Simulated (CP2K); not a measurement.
# One shape, several levels: C2HF3 (trifluoroethylene)

Wanted: a comparison of 3 runs (B3LYP/def2-SVPD, PBE0/def2-SVPD, r2SCAN/def2-SVPD) of C2HF3 (trifluoroethylene). 

The calculation is run with CP2K 2026.2.

## (1) The system as given

C2HF3: 6 atoms, total charge 0, spin state singlet. SMILES: `FC=C(F)F`. The shape is that of a PBE0-D4/def2-TZVP optimisation.

Bond lengths: F1–C2 1.332 Å, C2–C3 1.320 Å, C3–F4 1.308 Å, C3–F5 1.312 Å, C2–H6 1.080 Å. Angles: F1–C2–C3 120.8°, C2–C3–F4 125.2°, C2–C3–F5 122.9°, F4–C3–F5 111.9°, F1–C2–H6 116.4°, C3–C2–H6 122.8°.

## (2) A single-point energy at B3LYP/def2-SVPD (run 1)

The input, molecule.inp:

```
&GLOBAL
  PROJECT molecule
  RUN_TYPE ENERGY
  PRINT_LEVEL MEDIUM
&END GLOBAL

&FORCE_EVAL
  METHOD Quickstep
  &DFT
    BASIS_SET_FILE_NAME ./def2_svpd.basis
    POTENTIAL_FILE_NAME POTENTIAL
    &QS
      METHOD GAPW
      EPS_DEFAULT 1.0E-10
    &END QS
    &MGRID
      CUTOFF 280
      REL_CUTOFF 50
      NGRIDS 4
    &END MGRID
    &POISSON
      PERIODIC NONE
      POISSON_SOLVER MULTIPOLE
    &END POISSON
    &SCF
      SCF_GUESS ATOMIC
      EPS_SCF 1.0E-07
      MAX_SCF 150
      ADDED_MOS 3
      &DIAGONALIZATION
        ALGORITHM STANDARD
      &END DIAGONALIZATION
      &MIXING
        METHOD DIRECT_P_MIXING
        ALPHA 0.4
      &END MIXING
    &END SCF
    &XC
      &XC_FUNCTIONAL
        &HYB_GGA_XC_B3LYP
        &END HYB_GGA_XC_B3LYP
      &END XC_FUNCTIONAL
      &HF
        FRACTION 0.2
        &SCREENING
          EPS_SCHWARZ 1.0E-10
        &END SCREENING
        &MEMORY
          MAX_MEMORY 1050
        &END MEMORY
      &END HF
    &END XC
    &PRINT
      &MOMENTS
        PERIODIC F
        REFERENCE COM
        MAX_MOMENT 1
      &END MOMENTS
      &MO ON
        ENERGIES T
        OCCUPATION_NUMBERS T
        NDIGITS 6
        &EACH
          QS_SCF 0
        &END EACH
        ADD_LAST NUMERIC
      &END MO
      &LOWDIN ON
      &END LOWDIN
      &HIRSHFELD OFF
      &END HIRSHFELD
      &MO_MOLDEN ON
        NDIGITS 8
      &END MO_MOLDEN
    &END PRINT
  &END DFT
  &SUBSYS
    &CELL
      ABC 10.4 11.1 11.2
      PERIODIC NONE
    &END CELL
    &COORD
      SCALED T
      F    0.41483173   0.43623874   0.61674107
      C    0.46605288   0.52247297   0.54903571
      C    0.53297596   0.49518468   0.45258929
      F    0.55558173   0.38592342   0.41431250
      F    0.58516827   0.57701351   0.38325893
      H    0.44958173   0.61407658   0.57758929
    &END COORD
    &KIND F
      BASIS_SET def2-SVPD
      POTENTIAL ALL
      LEBEDEV_GRID 194
      RADIAL_GRID 100
    &END KIND
    &KIND C
      BASIS_SET def2-SVPD
      POTENTIAL ALL
      LEBEDEV_GRID 194
      RADIAL_GRID 100
    &END KIND
    &KIND H
      BASIS_SET def2-SVPD
      POTENTIAL ALL
      LEBEDEV_GRID 194
      RADIAL_GRID 100
    &END KIND
  &END SUBSYS
&END FORCE_EVAL
```

Command:

```sh
$ OMP_NUM_THREADS=1 cp2k.psmp -i molecule.inp > molecule.out 2>&1
```

Standard output:

```text
CP2K| version string:                                       CP2K version 2026.2
[...]
 GLOBAL| Method name                                                        CP2K
[...]
 GLOBAL| Run type                                                         ENERGY
[...]
 DFT| Spin restricted Kohn-Sham (RKS) calculation                            RKS
 DFT| Multiplicity                                                             1
[...]
 DFT| Charge                                                                   0
[...]
 FUNCTIONAL| HYB_GGA_XC_B3LYP:
[...]
 QS| Method:                                                                GAPW
[...]
 QS| Density cutoff [a.u.]:                                                140.0
[...]
 QS| Relative density cutoff [a.u.]:                                        25.0
[...]
                             - Atoms:                                          6
[...]
                             - Spherical basis functions:                    117
[...]
 Number of electrons:                                                         40
[...]
     1 P_Mix/Diag. 0.40E+00    6.0     0.48836681      -377.0051392930 -3.77E+02
[...]
    15 DIIS/Diag.  0.25E-06    2.1     0.00000006      -376.0275653486  1.14E-13
  *** SCF run converged in    15 steps ***
[...]
  Overlap energy of the core charge distribution:               0.00000738343681
  Self energy of the core charge distribution:               -373.32613625136639
  Core Hamiltonian energy:                                    -27.92899108732884
  Hartree energy:                                              83.05109599269933
  Exchange-correlation energy:                                -11.86396462282762
  Hartree-Fock Exchange energy:                                -8.15227104100822
[...]
 ENERGY| Total FORCE_EVAL ( QS ) energy [hartree]           -376.027565348649773
[...]
```

Wall time 38 s (1 thread of Arm Neoverse V1, shared host); peak memory 0.83 GiB.

## (3) A single-point energy at PBE0/def2-SVPD (run 2)

The input, molecule.xyz:

```xyz
6

F     -0.886000    -0.775600     1.311900
C     -0.353300     0.181600     0.553600
C      0.342700    -0.121300    -0.526600
F      0.577800    -1.334100    -0.955300
F      0.885500     0.787000    -1.303100
H     -0.524600     1.198400     0.873400
```

The input, run.inp:

```
&GLOBAL
   PROJECT run
   RUN_TYPE ENERGY
   PRINT_LEVEL MEDIUM
&END

&FORCE_EVAL
   METHOD QUICKSTEP
   &DFT
      BASIS_SET_FILE_NAME ./def2_svpd.basis
      POTENTIAL_FILE_NAME POTENTIAL
      CHARGE 0
      MULTIPLICITY 1
      &QS
         METHOD GAPW
         EPS_DEFAULT 1.0E-10
      &END
      &MGRID
         CUTOFF 280
         REL_CUTOFF 50
         NGRIDS 4
      &END
      &POISSON
         PERIODIC NONE
         POISSON_SOLVER MULTIPOLE
      &END
      &SCF
         SCF_GUESS ATOMIC
         EPS_SCF 1.0E-07
         MAX_SCF 150
         ADDED_MOS 3
         &DIAGONALIZATION
            ALGORITHM STANDARD
         &END
         &MIXING
            METHOD DIRECT_P_MIXING
            ALPHA 0.4
         &END
      &END
      &XC
         &XC_FUNCTIONAL
            &HYB_GGA_XC_PBEH
            &END
         &END
         &HF
            FRACTION 0.25
            &SCREENING
               EPS_SCHWARZ 1.0E-10
               SCREEN_ON_INITIAL_P F
            &END
            &INTERACTION_POTENTIAL
               POTENTIAL_TYPE COULOMB
            &END
            &MEMORY
               MAX_MEMORY 1050
            &END
         &END
      &END
      &PRINT
         &MOMENTS
            PERIODIC F
            REFERENCE COM
            MAX_MOMENT 1
         &END
         &MO ON
            ENERGIES T
            OCCUPATION_NUMBERS T
            NDIGITS 6
            &EACH
               QS_SCF 0
            &END
            ADD_LAST NUMERIC
         &END
         &LOWDIN ON
         &END
         &HIRSHFELD OFF
         &END
      &END
   &END
   &SUBSYS
      &CELL
         ABC [angstrom] 10.4 11.1 11.2
         PERIODIC NONE
      &END
      &TOPOLOGY
         COORD_FILE_NAME molecule.xyz
         COORD_FILE_FORMAT XYZ
         &CENTER_COORDINATES
         &END
      &END
      &KIND F
         BASIS_SET def2-SVPD
         POTENTIAL ALL
         LEBEDEV_GRID 194
         RADIAL_GRID 100
      &END
      &KIND C
         BASIS_SET def2-SVPD
         POTENTIAL ALL
         LEBEDEV_GRID 194
         RADIAL_GRID 100
      &END
      &KIND H
         BASIS_SET def2-SVPD
         POTENTIAL ALL
         LEBEDEV_GRID 194
         RADIAL_GRID 100
      &END
   &END
&END
```

Command:

```sh
$ OMP_NUM_THREADS=1 cp2k.psmp -i run.inp -o run.out
```

Standard output:

```text
CP2K| version string:                                       CP2K version 2026.2
[...]
 GLOBAL| Method name                                                        CP2K
[...]
 GLOBAL| Run type                                                         ENERGY
[...]
 DFT| Spin restricted Kohn-Sham (RKS) calculation                            RKS
 DFT| Multiplicity                                                             1
[...]
 DFT| Charge                                                                   0
[...]
 FUNCTIONAL| HYB_GGA_XC_PBEH:
[...]
 QS| Method:                                                                GAPW
[...]
 QS| Density cutoff [a.u.]:                                                140.0
[...]
 QS| Relative density cutoff [a.u.]:                                        25.0
[...]
                             - Atoms:                                          6
[...]
                             - Spherical basis functions:                    117
[...]
 Number of electrons:                                                         40
[...]
     1 P_Mix/Diag. 0.40E+00    5.9     0.48657829      -376.6601234776 -3.77E+02
[...]
    15 DIIS/Diag.  0.22E-06    1.9     0.00000010      -375.6545383987  5.68E-14
  *** SCF run converged in    15 steps ***
[...]
  Overlap energy of the core charge distribution:               0.00000738343213
  Self energy of the core charge distribution:               -373.32613625136639
  Core Hamiltonian energy:                                    -28.09573185850553
  Hartree energy:                                              83.28166665347740
  Exchange-correlation energy:                                -11.16235256106586
  Hartree-Fock Exchange energy:                               -10.18973099339923
[...]
 ENERGY| Total FORCE_EVAL ( QS ) energy [hartree]           -375.654538398710940
[...]
```

Run time: 35 s. Hardware: 1 thread of Arm Neoverse V1, shared host; peak memory 0.83 GiB.

## (4) A single-point energy at r2SCAN/def2-SVPD (run 3)

The input, run.inp:

```
&GLOBAL
  PROJECT_NAME run
  RUN_TYPE ENERGY
  PRINT_LEVEL MEDIUM
&END GLOBAL

&FORCE_EVAL
  METHOD Quickstep
  &DFT
    BASIS_SET_FILE_NAME ./def2_svpd.basis
    POTENTIAL_FILE_NAME POTENTIAL
    # Quickstep
    &QS
      METHOD GAPW
      EPS_DEFAULT 1.0E-10
    &END QS
    &MGRID
      CUTOFF 280
      REL_CUTOFF 50
      NGRIDS 4
    &END MGRID
    &POISSON
      PERIODIC NONE
      POISSON_SOLVER MULTIPOLE
    &END POISSON
    # SCF settings
    &SCF
      SCF_GUESS ATOMIC
      EPS_SCF 1.0E-06
      MAX_SCF 40
      &OT
        MINIMIZER DIIS
        PRECONDITIONER FULL_ALL
      &END OT
      &OUTER_SCF
        EPS_SCF 1.0E-06
        MAX_SCF 10
      &END OUTER_SCF
    &END SCF
    # exchange and correlation
    &XC
      &XC_FUNCTIONAL
        &MGGA_X_R2SCAN
        &END MGGA_X_R2SCAN
        &MGGA_C_R2SCAN
        &END MGGA_C_R2SCAN
      &END XC_FUNCTIONAL
    &END XC
    # extra output
    &PRINT
      &MOMENTS
        PERIODIC F
        REFERENCE COM
        MAX_MOMENT 1
      &END MOMENTS
      &MO_CUBES
        NLUMO 1
        NHOMO -1
        WRITE_CUBE F
      &END MO_CUBES
      &LOWDIN ON
      &END LOWDIN
      &HIRSHFELD OFF
      &END HIRSHFELD
      &MO_MOLDEN ON
        NDIGITS 8
        NLUMO 1
      &END MO_MOLDEN
    &END PRINT
  &END DFT
  # structure
  &SUBSYS
    &CELL
      ABC 10.4 11.1 11.2
      PERIODIC NONE
    &END CELL
    &COORD
      F     -0.886000    -0.775600     1.311900
      C     -0.353300     0.181600     0.553600
      C      0.342700    -0.121300    -0.526600
      F      0.577800    -1.334100    -0.955300
      F      0.885500     0.787000    -1.303100
      H     -0.524600     1.198400     0.873400
    &END COORD
    &TOPOLOGY
      &CENTER_COORDINATES
      &END CENTER_COORDINATES
    &END TOPOLOGY
    &KIND F
      BASIS_SET def2-SVPD
      POTENTIAL ALL
      LEBEDEV_GRID 194
      RADIAL_GRID 100
    &END KIND
    &KIND C
      BASIS_SET def2-SVPD
      POTENTIAL ALL
      LEBEDEV_GRID 194
      RADIAL_GRID 100
    &END KIND
    &KIND H
      BASIS_SET def2-SVPD
      POTENTIAL ALL
      LEBEDEV_GRID 194
      RADIAL_GRID 100
    &END KIND
  &END SUBSYS
&END FORCE_EVAL
```

Command:

```sh
$ OMP_NUM_THREADS=1 cp2k.psmp run.inp > run.out
```

Standard output:

```text
CP2K| version string:                                       CP2K version 2026.2
[...]
 GLOBAL| Method name                                                        CP2K
[...]
 GLOBAL| Run type                                                         ENERGY
[...]
 DFT| Spin restricted Kohn-Sham (RKS) calculation                            RKS
 DFT| Multiplicity                                                             1
[...]
 DFT| Charge                                                                   0
[...]
 FUNCTIONAL| MGGA_X_R2SCAN:
[...]
 FUNCTIONAL| MGGA_C_R2SCAN:
[...]
 QS| Method:                                                                GAPW
[...]
 QS| Density cutoff [a.u.]:                                                140.0
[...]
 QS| Relative density cutoff [a.u.]:                                        25.0
[...]
                             - Atoms:                                          6
[...]
                             - Spherical basis functions:                    117
[...]
 Number of electrons:                                                         40
[...]
     1 OT DIIS     0.15E+00    1.9     0.25974090      -360.0073974310 -3.60E+02
[...]
     6 OT DIIS     0.15E+00    2.0     0.00000027      -375.8531776032 -9.67E-11
  *** SCF run converged in     6 steps ***
[...]
  Overlap energy of the core charge distribution:               0.00000738343213
  Self energy of the core charge distribution:               -373.32613625136639
  Core Hamiltonian energy:                                    -28.03573334510894
  Hartree energy:                                              83.22148507527830
  Exchange-correlation energy:                                -14.46976758020936
[...]
 HOMO - LUMO gap [eV] :    6.184418
 ENERGY| Total FORCE_EVAL ( QS ) energy [hartree]           -375.853177603171503
[...]
```

Run time: 98 s. Hardware: 1 thread of Arm Neoverse V1, shared host; peak memory 0.76 GiB.

## (5) All runs side by side

```tsv
run	level	properties	SCF convergence threshold	energy (Eh)	dipole moment (D)	HOMO energy (eV)	LUMO energy (eV)	wall time
1	B3LYP/def2-SVPD	(lowdin, molden)	1e-07	-376.027565	1.29	-7.54	0.04	38 s
2	PBE0/def2-SVPD	(lowdin)	1e-07	-375.654538	1.28	-7.74	0.37	35 s
3	r2SCAN/def2-SVPD	(lowdin, molden)	1e-06	-375.853178	1.21	-6.59	-0.41	98 s
```

## (6) Outcome

```
            quantity          value
 run 3: total energy  -375.85318 Eh
run 3: dipole moment         1.21 D
  run 3: HOMO energy       -6.59 eV
  run 3: LUMO energy       -0.41 eV
run 3: HOMO–LUMO gap        6.18 eV
```

In words: The dipole moment (its size) runs from 1.21 D (r2SCAN/def2-SVPD) to 1.29 D (B3LYP/def2-SVPD). The HOMO–LUMO gap runs from 6.18 eV (r2SCAN/def2-SVPD) to 8.11 eV (PBE0/def2-SVPD). Totals of different functionals can't be ranked against each other. All runs together took 2.8 min, the longest 98 s.
